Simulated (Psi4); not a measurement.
**BHO2 (oxoborinic acid) at CAM-B3LYP/def2-TZVPP**

Aim: the vertical ionisation energy of BHO2 (oxoborinic acid) at CAM-B3LYP/def2-TZVPP, from 2 runs. 

Program for the calculation: Psi4 1.11.

1 further run of the same task is left out (set aside as unsound or not needed).

### 1 The molecule

BHO2 has 4 atoms, charge 0, and is taken as a singlet. As SMILES, `O=BO`. The coordinates come from a PBE0-D4/def2-TZVP relaxation.

Bond lengths: O1–B2 1.210 Å, B2–O3 1.322 Å, O3–H4 0.960 Å. Angles: O1–B2–O3 177.5°, B2–O3–H4 117.0°.

### 2 Energy and forces at CAM-B3LYP/def2-TZVPP

Input file job.json:

```json
{
 "schema_name": "qcschema_input",
 "schema_version": 1,
 "molecule": {
  "schema_name": "qcschema_molecule",
  "schema_version": 2,
  "symbols": ["O", "B", "O", "H"],
  "geometry": [-2.9387131, 0.98927163, 0.80974764, -0.8010549, 0.24944385, 0.46978591, 1.54333933, -0.57069729, 0.20522426, 2.19642867, -0.66801819, -1.48475782],
  "molecular_charge": 0,
  "molecular_multiplicity": 1,
  "fix_symmetry": "c1",
  "fix_com": true,
  "fix_orientation": true
 },
 "driver": "gradient",
 "model": {
  "method": "cam-b3lyp",
  "basis": "def2-TZVPP"
 },
 "keywords": {
  "reference": "rks",
  "puream": true,
  "e_convergence": 1e-09,
  "d_convergence": 1e-08,
  "scf_type": "pk",
  "dft_radial_points": 99,
  "dft_spherical_points": 590
 }
}
```

Run with:

```bash
$ psi4 --qcschema job.json -n 1 --memory 1600MB
```

stdout:

```text
[...]
  Running in c1 symmetry.
[...]
  Nuclear repulsion =   54.005576512366055
[...]
  Multiplicity = 1
[...]
  Nalpha       = 11
  Nbeta        = 11
[...]
    Number of basis functions: 107
[...]
   @RKS iter   1:  -175.71129636275404   -5.89801e-01   8.64801e-03 ADIIS/DIIS
[...]
   @RKS iter  11:  -176.00256109678836   -5.85487e-12   3.55426e-09 DIIS
[...]
    Orbital Energies [Eh]
    ---------------------
    Doubly Occupied:
       1A    -19.278361     2A    -19.185265     3A     -6.882673
       4A     -1.175387     5A     -1.057389     6A     -0.697850
       7A     -0.538787     8A     -0.508991     9A     -0.481810
      10A     -0.411325    11A     -0.400278
[...]
  @RKS Final Energy:  -176.00256109678836
   => Energetics <=
    Nuclear Repulsion Energy =             54.0055765123660549
    One-Electron Energy =                -347.8574960008756420
    Two-Electron Energy =                 133.7682348771132013
    DFT Exchange-Correlation Energy =     -15.9188764853920013
    Empirical Dispersion Energy =           0.0000000000000000
    VV10 Nonlocal Energy =                  0.0000000000000000
    Total Energy =                       -176.0025610967883551
[...]
 Multipole Moments:
 ------------------------------------------------------------------------------------
     Multipole            Electronic (a.u.)      Nuclear  (a.u.)        Total (a.u.)
 ------------------------------------------------------------------------------------
 L = 1.  Multiply by 2.5417464519 to convert [e a0] to [Debye]
 Dipole X            :         14.2236899          -12.9718360            1.2518539
 Dipole Y            :         -4.3121737            3.9277958           -0.3843779
 Dipole Z            :         -9.7854212            8.9839469           -0.8014743
 Magnitude           :                                                    1.5353324
[...]
  -Total Gradient:
     Atom            X                  Y                   Z
    ------   -----------------  -----------------  -----------------
       1       -0.005614563024     0.001927924697     0.001086612662
       2        0.004816809935    -0.001570660827    -0.001965477142
       3        0.001626725031    -0.000711679282     0.001578834514
       4       -0.000828922154     0.000354375429    -0.000699698686
[...]
```

The result, in JSON:

```text
{
 "driver": "gradient",
 "model": {
  "method": "cam-b3lyp",
  "basis": "def2-TZVPP"
 },
 "success": true,
 "return_result": [-0.005614563024047281, 0.0019279246967408015, 0.0010866126616140212, 0.004816809935130492, -0.0015706608265769403, -0.001965477142151985, 0.0016267250309582315, -0.0007116792824659324, 0.0015788345138835758, -0.0008289221541936953, 0.0003543754286434893, -0.0006996986862866095],
 "properties": {
  "calcinfo_nbasis": 107,
  "calcinfo_nmo": 107,
  "calcinfo_nalpha": 11,
  "calcinfo_nbeta": 11,
  "calcinfo_natom": 4,
  "nuclear_repulsion_energy": 54.005576512366055,
  "return_energy": -176.00256109678836,
  "return_gradient": [-0.005614563024047281, 0.0019279246967408015, 0.0010866126616140212, 0.004816809935130492, -0.0015706608265769403, -0.001965477142151985, 0.0016267250309582315, -0.0007116792824659324, 0.0015788345138835758, -0.0008289221541936953, 0.0003543754286434893, -0.0006996986862866095],
  "scf_one_electron_energy": -347.85749600087564,
  "scf_two_electron_energy": 133.7682348771132,
  "scf_xc_energy": -15.918876485392001,
  "scf_dipole_moment": [1.2518539275853868, -0.3843779409521435, -0.8014743038195995],
  "scf_total_energy": -176.00256109678836,
  "scf_total_gradient": [-0.005614563024047281, 0.0019279246967408015, 0.0010866126616140212, 0.004816809935130492, -0.0015706608265769403, -0.001965477142151985, 0.0016267250309582315, -0.0007116792824659324, 0.0015788345138835758, -0.0008289221541936953, 0.0003543754286434893, -0.0006996986862866095],
  "scf_iterations": 11
 }
}
```

Wall time 22 s (1 thread of Intel Xeon 6975P-C (Granite Rapids), shared host); peak memory 0.71 GiB.

### 3 The doublet cation: a single-point energy at UCAM-B3LYP/def2-TZVPP

Input file bho2.inp:

```
memory 1600 MB

molecule {
  1 2
  O     -1.555100     0.523500     0.428500
  B     -0.423900     0.132000     0.248600
  O      0.816700    -0.302000     0.108600
  H      1.162300    -0.353500    -0.785700
  symmetry c1
  no_reorient
  no_com
}

set globals {
  basis def2-TZVPP
  reference uks
  puream true
  e_convergence 1e-09
  d_convergence 1e-08
  scf_type pk
  dft_radial_points 99
  dft_spherical_points 590
  maxiter 100
}

result, w = energy("cam-b3lyp", return_wfn=True)
print_variables()
```

Run with:

```bash
$ psi4 -n 1 bho2.inp bho2.out
```

bho2.out:

```text
[...]
  Running in c1 symmetry.
[...]
  Nuclear repulsion =   54.005576575383920
[...]
  Multiplicity = 2
[...]
  Nalpha       = 11
  Nbeta        = 10
[...]
    Number of basis functions: 107
[...]
   @UKS iter   1:  -175.42378104690403   -3.02286e-01   5.20249e-03 ADIIS/DIIS
[...]
   @UKS iter  14:  -175.54734167018833   -5.99698e-12   6.37226e-09 DIIS
[...]
   @S^2 Observed:                7.625298933E-01
[...]
    Orbital Energies [Eh]
    ---------------------
    Alpha Occupied:
       1A    -19.622478     2A    -19.597886     3A     -7.247620
       4A     -1.488049     5A     -1.478905     6A     -0.991563
       7A     -0.876181     8A     -0.874988     9A     -0.841489
      10A     -0.788712    11A     -0.786773
    Alpha Virtual:
      12A     -0.227711    13A     -0.207658    14A     -0.199770
      15A     -0.123448    16A     -0.049866    17A     -0.048831
      18A     -0.006735    19A      0.007407    20A      0.135290
      21A      0.151260    22A      0.175206    23A      0.209212
      24A      0.230601    25A      0.245523    26A      0.324292
[...]
  @UKS Final Energy:  -175.54734167018833
   => Energetics <=
    Nuclear Repulsion Energy =             54.0055765753839196
    One-Electron Energy =                -340.1923302178809081
    Two-Electron Energy =                 126.3319555642082150
    DFT Exchange-Correlation Energy =     -15.6925435918995735
    Empirical Dispersion Energy =           0.0000000000000000
    VV10 Nonlocal Energy =                  0.0000000000000000
    Total Energy =                       -175.5473416701883309
[...]
 Multipole Moments:
 ------------------------------------------------------------------------------------
     Multipole            Electronic (a.u.)      Nuclear  (a.u.)        Total (a.u.)
 ------------------------------------------------------------------------------------
 L = 1.  Multiply by 2.5417464519 to convert [e a0] to [Debye]
 Dipole X            :         12.9319170          -12.9718360           -0.0399191
 Dipole Y            :         -3.8887763            3.9277958            0.0390194
 Dipole Z            :         -9.2883204            8.9839470           -0.3043734
 Magnitude           :                                                    0.3094499
[...]
```

It took 21 s on 1 thread of Intel Xeon 6975P-C (Granite Rapids), shared host; peak memory 0.7 GiB.

### 4 Results

Level: CAM-B3LYP/def2-TZVPP.

| quantity | value |
| --- | --- |
| singlet BHO2: total energy | -176.00256 Eh |
| singlet BHO2: dipole moment | 3.90 D |
| singlet BHO2: HOMO energy | -10.89 eV |
| singlet BHO2: LUMO energy | 0.24 eV |
| singlet BHO2: HOMO–LUMO gap | 11.13 eV |
| singlet BHO2: largest force on an atom | 0.310 eV/Å |
| doublet cation: total energy | -175.54734 Eh |
| doublet cation: HOMO energy (highest over α and β) | -20.88 eV |
| doublet cation: LUMO energy (lowest over α and β) | -13.95 eV |
| doublet cation: ⟨S²⟩ | 0.763 |
| vertical ionisation energy (to the doublet cation) | 12.387 eV |

In words: Removing an electron at fixed nuclei costs 12.39 eV (1195 kJ/mol). The largest force (singlet BHO2) is 0.31 eV/Å: the shape isn't a stationary point for this species at this level. The negative HOMO energy of the first species, 10.89 eV, lies 1.50 eV below that difference.
